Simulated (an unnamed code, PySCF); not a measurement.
Molecule: C₂N, net charge 0, doublet state. It need not be the lowest isomer of its formula. 
Coordinates optimised at B3LYP-D3(BJ)/def2-TZVP (unnamed code):
```
N
C 1 1.2396
C 1 1.2396 2 180.00
```
Charge 0, spin multiplicity 2.
Markedly spin-contaminated UHF reference, which strains HF, MP2 and, less, CCSD(T): [C][N][C].

Quantity: enthalpy of formation at 298 K (from the atomisation energy, B3LYP-D3(BJ)/def2-TZVP harmonic zero-point and thermal terms from PySCF, and the atoms' enthalpies of formation in the G2/97 table; no spin-orbit terms, and no core term in the frozen-core levels), in eV. Valence correlation only, unless marked. UHF or UKS for open shells. No spin-orbit coupling. No relativistic terms. The coupled-cluster limit lacks core correlation, which all-electron functionals hold. CBS(X,Y): correlation extrapolated as X^-3; Hartree-Fock from the larger set.

| level | program | enthalpy of formation at 298 K (eV) |
|---|---|---|
| HF/6-31G* | unnamed code | 12.32 |

Problem. What does CCSD(T)/CBS(cc-pVTZ,cc-pVQZ) (unnamed code) give?

Solution. 7.13 eV, so HF/6-31G* differs from it by 5.19 eV.
